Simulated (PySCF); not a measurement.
C₂H₆, triplet, at the geometry of the source list (a higher spin typed on purpose: for a closed-shell molecule this is an excited state). Base run: MP2/6-311G** (PySCF).

Input for PySCF:
```python
from pyscf import gto, scf, mp

mol = gto.Mole()
mol.atom = '''
    C    -0.75270000    0.10480000   -0.01340000
    C     0.75270000   -0.10480000    0.01340000
    H    -1.21990000   -0.55900000   -0.73750000
    H    -0.99280000    1.13000000   -0.28650000
    H    -1.18600000   -0.09780000    0.96360000
    H     0.99280000   -1.13000000    0.28650000
    H     1.21990000    0.55900000    0.73750000
    H     1.18600000    0.09780000   -0.96360000
'''
mol.basis = '6-311g**'
mol.spin = 2
mol.verbose = 4
mol.build()

mf = scf.UHF(mol)
mf.kernel()

pt = mp.MP2(mf)
pt.kernel()
print('E(MP2) = %.10f' % pt.e_tot)
mf.analyze()
```

The base run was repeated with changes; each row names its change, and settings that it needs were set with it.

| change | ΔE vs base (mEh) | MP2 correlation (Eh) | basis functions | core-seconds (rough) |
|---|---|---|---|---|
| base | 0.000 | -0.37518 | 72 | 3 |
| method = ccsd | -34.083 | -0.37518 | 72 | 30 |
| frozen = 1 | 25.732 | -0.34945 | 72 | 3 |
| method = ccsd(t) | -51.831 | -0.37518 | 72 | 40 |
| frozen = 3 | 97.469 | -0.27771 | 72 | 3 |
| density fitting = JK and correlation | 0.608 | -0.37457 | 72 | 0.7 |
| cart = on | … | … | … | 3 |
| method = cisd | 8.123 | - | 72 | 10 |
| frozen = 2 | … | … | 72 | 3 |

### Question
What belongs in the gaps?

### Answer

- cart = on, ΔE vs base (mEh): -4.827
- cart = on, MP2 correlation (Eh): -0.37892
- cart = on, basis functions: 74
- frozen = 2, ΔE vs base (mEh): 37.678
- frozen = 2, MP2 correlation (Eh): -0.33750

Open shells are given as the SCF converged; they aren't shown to be the lowest states, and a large step between rows can be another state.
